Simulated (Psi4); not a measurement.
**SiH2Cl (chlorosilyl radical): UBHandH/6-311+G(d)**

Aim: the energy change on altering one bond length of SiH2Cl (chlorosilyl radical) at UBHandH/6-311+G*, from 2 runs. 

Program for the calculation: Psi4 1.11.

4 further runs of the same task are left out: 1 that didn't finish, 3 set aside as unsound or not needed.

### 1 The structure to begin with

SiH2Cl: 4 atoms, total charge 0, spin state doublet. As SMILES, `[SiH2]Cl`. The coordinates come from a GFN2-xTB relaxation.

Bond lengths: Si1–Cl2 2.022 Å, Si1–H3 1.451 Å, Si1–H4 1.451 Å. Angles: Cl2–Si1–H3 110.3°, Cl2–Si1–H4 110.2°, H3–Si1–H4 114.9°.

### 2 A single-point energy at UBHandH/6-311+G(d)

job.in

```
memory 1600 MB

molecule m {
  0 2
  Si    -0.283580     0.237700     0.131590
  Cl     1.597690    -0.059610     0.811090
  H     -1.065000    -0.978280     0.263310
  H     -0.249110     0.800200    -1.205980
  no_reorient
  no_com
}

set {
  basis     6-311+G*
  reference uks
  scf_type  pk
}

E, wfn = energy('bhandh', return_wfn=True)
```

The run is started by

```sh
$ psi4 -i job.in -o job.out -n 1
```

job.out:

```text
[...]
  Running in c1 symmetry.
[...]
  Nuclear repulsion =   78.978688451799243
[...]
  Multiplicity = 2
[...]
  Nalpha       = 17
  Nbeta        = 16
[...]
    Number of basis functions: 66
[...]
   @UKS iter   1:  -748.94831630369856   -2.36815e-01   4.17930e-03 DIIS/ADIIS
[...]
   @UKS iter   8:  -748.97015859756834   -3.19309e-08   3.59265e-07 DIIS
[...]
   @S^2 Observed:                7.513878815E-01
[...]
    Orbital Energies [Eh]
    ---------------------
    Alpha Occupied:
       1A   -102.587115     2A    -66.982874     3A     -9.862715
       4A     -7.528593     5A     -7.524483     6A     -7.523150
       7A     -5.618246     8A     -3.898239     9A     -3.893763
      10A     -3.891187    11A     -0.951634    12A     -0.626112
      13A     -0.463922    14A     -0.460511    15A     -0.418860
      16A     -0.382322    17A     -0.260660
    Alpha Virtual:
      18A      0.011139    19A      0.026759    20A      0.054848
      21A      0.059696    22A      0.082303    23A      0.088614
      24A      0.100737    25A      0.111449    26A      0.117586
[...]
  @UKS Final Energy:  -748.97015859756834
   => Energetics <=
    Nuclear Repulsion Energy =             78.9786884517992434
    One-Electron Energy =               -1194.5562266093033941
    Two-Electron Energy =                 390.2706938633332356
    DFT Exchange-Correlation Energy =     -23.6633143033973461
    Empirical Dispersion Energy =           0.0000000000000000
    VV10 Nonlocal Energy =                  0.0000000000000000
    Total Energy =                       -748.9701585975683429
[...]
 Multipole Moments:
 ------------------------------------------------------------------------------------
     Multipole            Electronic (a.u.)      Nuclear  (a.u.)        Total (a.u.)
 ------------------------------------------------------------------------------------
 L = 1.  Multiply by 2.5417464519 to convert [e a0] to [Debye]
 Dipole X            :        -41.8877247           41.3405936           -0.5471311
 Dipole Y            :         -3.9981815            4.0371164            0.0389350
 Dipole Z            :        -28.0104124           27.7565241           -0.2538883
 Magnitude           :                                                    0.6044234
[...]
```

It took 2.6 s on 1 thread of Intel Xeon 6975P-C (Granite Rapids), shared host; peak memory 0.37 GiB.

### 3 The distorted shape

input.in

```
memory 1600 MB

molecule molecule1 {
  0 2
  Si
  Cl 1 r2
  H 1 r3 2 a3
  H 1 r4 2 a4 3 d4

  r2 = 2.022199
  r3 = 2.4674
  a3 = 110.31602
  r4 = 1.451443
  a4 = 110.15385
  d4 = -127.89406
  no_reorient
  no_com
}

set {
  basis 6-311+G*
  reference uks
  scf_type pk
}

energy("bhandh")
print_variables()
```

The run is started by

```sh
$ psi4 -i input.in -o input.out -n 1
```

input.out:

```text
[...]
  Running in c1 symmetry.
[...]
  Nuclear repulsion =   76.119234501722374
[...]
  Multiplicity = 2
[...]
  Nalpha       = 17
  Nbeta        = 16
[...]
    Number of basis functions: 66
[...]
   @UKS iter   1:  -748.84389636281628   -3.19176e-01   4.18202e-03 ADIIS/DIIS
[...]
   @UKS iter  11:  -748.87866347627528   -1.06057e-07   4.60933e-07 DIIS
[...]
   @S^2 Observed:                8.914245968E-01
[...]
    Orbital Energies [Eh]
    ---------------------
    Alpha Occupied:
       1A   -102.600589     2A    -67.013163     3A     -9.876152
       4A     -7.541783     5A     -7.537909     6A     -7.536289
       7A     -5.643115     8A     -3.921233     9A     -3.917721
      10A     -3.914144    11A     -0.962917    12A     -0.606795
      13A     -0.473414    14A     -0.426760    15A     -0.423040
      16A     -0.360179    17A     -0.275995
    Alpha Virtual:
      18A     -0.056185    19A      0.009542    20A      0.033202
      21A      0.057802    22A      0.065989    23A      0.086708
      24A      0.097249    25A      0.103611    26A      0.114858
[...]
  @UKS Final Energy:  -748.87866347627528
   => Energetics <=
    Nuclear Repulsion Energy =             76.1192345017223744
    One-Electron Energy =               -1188.3945540569102377
    Two-Electron Energy =                 386.9978899634002687
    DFT Exchange-Correlation Energy =     -23.6012338844875451
    Empirical Dispersion Energy =           0.0000000000000000
    VV10 Nonlocal Energy =                  0.0000000000000000
    Total Energy =                       -748.8786634762752783
[...]
 Multipole Moments:
 ------------------------------------------------------------------------------------
     Multipole            Electronic (a.u.)      Nuclear  (a.u.)        Total (a.u.)
 ------------------------------------------------------------------------------------
 L = 1.  Multiply by 2.5417464519 to convert [e a0] to [Debye]
 Dipole X            :          0.8252594           -0.9916635           -0.1664042
 Dipole Y            :         -1.8088174            1.3621666           -0.4466508
 Dipole Z            :          3.8860380           -4.1706579           -0.2846199
 Magnitude           :                                                    0.5551539
[...]
```

Wall time 2.9 s (1 thread of Intel Xeon 6975P-C (Granite Rapids), shared host); peak memory 0.36 GiB.

### 4 What came out

Level: UBHandH/6-311+G*.

| quantity | value |
| --- | --- |
| first shape: total energy | -748.97016 Eh |
| first shape: dipole moment | 1.54 D |
| first shape: HOMO energy (highest over α and β) | -7.09 eV |
| first shape: LUMO energy (lowest over α and β) | -1.91 eV |
| first shape: ⟨S²⟩ | 0.751 |
| distorted shape: total energy | -748.87866 Eh |
| distorted shape: dipole moment | 1.41 D |
| distorted shape: HOMO energy (highest over α and β) | -7.51 eV |
| distorted shape: LUMO energy (lowest over α and β) | -2.42 eV |
| distorted shape: ⟨S²⟩ | 0.891 |
| energy change with the Si1–H3 bond stretched from 1.451 to 2.467 Å | 2.490 eV |

In words: With the Si1–H3 bond stretched from 1.451 to 2.467 Å the energy rises by 2.49 eV (240 kJ/mol). The first shape isn't relaxed at this level, so the change isn't measured from a minimum. ⟨S²⟩ (distorted shape) is 0.89 where a pure doublet has 0.75: the reference is spin-contaminated.
